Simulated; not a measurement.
System: chalcopyrite CuGaS2. Method: r²SCAN+rVV10 (plane waves, PAW).

The run printed, among other lines:

```
Relaxation: its limit of steps is 80 (relax.max_steps)
Crystal: 8 atoms, lattice volume = 149.947 Å³
Basis set: ecut = 560 eV, 4549 PW (Γ), exchange–correlation on 162×162×162 points (27 copies of the dense FFT grid, shifted against one another)
Bands: 53, of which v1, the nominal top of the filled ones, is band 44 counted from 1 (43 counted from 0)
Symmetry: 8 space group operations
Space group: I-42d (ITA 122), of the structure as read, at distance tolerance 5.3e-5 Å
k-points: 102 of 1000 (time reversal used)
Functional: x = r2scan, c = r2scan + rvv10(b = 11.95, C = 0.0093); τ floored in thin density (d = 2e-4 eV/Å³)
SCF iter   1: F=—  HF=-24465.274123 eV  |F-HF|=—  |Δ(HF+E_count)|=         —  Δρ=2.09e-2  dr2=4.10e-1  dr2_τ=2.51e-2
SCF iter   2: F=—  HF=-24465.318613 eV  |F-HF|=—  |Δ(HF+E_count)|=   4.45e-2  Δρ=1.52e-2  dr2=2.03e-1  dr2_τ=3.06e-3
  ...
SCF 1 converged in 9 iterations: F = -24465.255714 eV  dr2 = 1.49e-8
Crystal: 8 atoms, lattice volume = 149.947 Å³
Initial density: handed on by an earlier stage of this run
SCF 2 converged in 5 iterations: F = -24465.255974 eV  dr2 = 5.90e-8
Crystal: 8 atoms, lattice volume = 149.947 Å³
SCF 3 converged in 6 iterations: F = -24465.256055 eV  dr2 = 2.48e-9
Crystal: 8 atoms, lattice volume = 149.947 Å³
SCF iter   4: F=—  HF=-24465.256055 eV  |F-HF|=—  |Δ(HF+E_count)|=  3.97e-10  Δρ=9.33e-7  dr2=8.01e-10  dr2_τ=6.29e-12
SCF iter   5: F=-24465.256055 eV  HF=-24465.256055 eV  |F-HF|=3.64e-12  |Δ(HF+E_count)|=  1.64e-10  Δρ=9.24e-8  dr2=1.03e-11  dr2_τ=2.68e-12
SCF 4 converged in 5 iterations: F = -24465.256055 eV  dr2 = 1.03e-11
SCF converged after 5 iterations
Free energy (F): -24465.256055 eV
Internal energy: -24465.256055 eV  (E = F + TS)
E sigma→0 (E₀):  -24465.256055 eV
Fermi energy:    8.603155 eV
--- Forces (eV/Å), atoms counted from 1 ---
  atom   1  Ga     0.00000000     0.00000000     0.00000000
  atom   2  Ga     0.00000000    -0.00000000    -0.00000000
  atom   3  Cu     0.00000000     0.00000000    -0.00000000
  atom   4  Cu     0.00000000    -0.00000000     0.00000000
  atom   5  S     -0.00007133     0.00000000     0.00000000
  atom   6  S      0.00000000     0.00007133     0.00000000
  atom   7  S      0.00007133     0.00000000     0.00000000
  atom   8  S     -0.00000000    -0.00007133     0.00000000
--- Stress (GPa, compression-positive) ---
       -1.690081       0.000000      -0.000000
       -0.000000      -1.690081      -0.000000
        0.000000      -0.000000      -1.694981
  P = ⅓ Tr σ = -1.6917 GPa (-16.917 kbar)
```

### Question
Write an input file that produces this run.

### Answer
Several could match; the one computed here: 
Input:
```yaml
crystal:
  lattice:
    - [-2.6661647233, 2.6661647233, 5.2735450733]
    - [2.6661647233, -2.6661647233, 5.2735450733]
    - [2.6661647233, 2.6661647233, -5.2735450733]
  atoms:
    - { symbol: Ga, position: [0.5, 0.5, 0.0] }
    - { symbol: Ga, position: [0.25, 0.75, 0.5] }
    - { symbol: Cu, position: [0.0, 0.0, 0.0] }
    - { symbol: Cu, position: [0.75, 0.25, 0.5] }
    - { symbol: S, position: [0.875, 0.8756860096, 0.5006860096] }
    - { symbol: S, position: [0.1243139904, 0.625, -0.0006860096] }
    - { symbol: S, position: [0.375, 0.3743139904, 0.4993139904] }
    - { symbol: S, position: [0.6256860096, 0.125, 1.0006860096] }
basis:
  ecutwfc: 560
  ecutrho_ratio: 4
  xc_grid: 3
kpoints:
  mp_grid: { grid: [10, 10, 10] }
hamiltonian:
  xc: r2scan
  dispersion: rvv10
  pseudopotentials: { kind: paw }
scf:
  occupations: { method: fermi_dirac, width: 0.01 }
output:
  forces: true
  stress: true
  eigenvalues: true
relax:
  f_tol: 0.004
  escape_saddle: false
  max_steps: 80
  cell: { stress_tol: 0.02, fix: [volume] }
```

The cell is one volume of an energy–volume scan, off the minimum.

The PAW data were made under PBE.
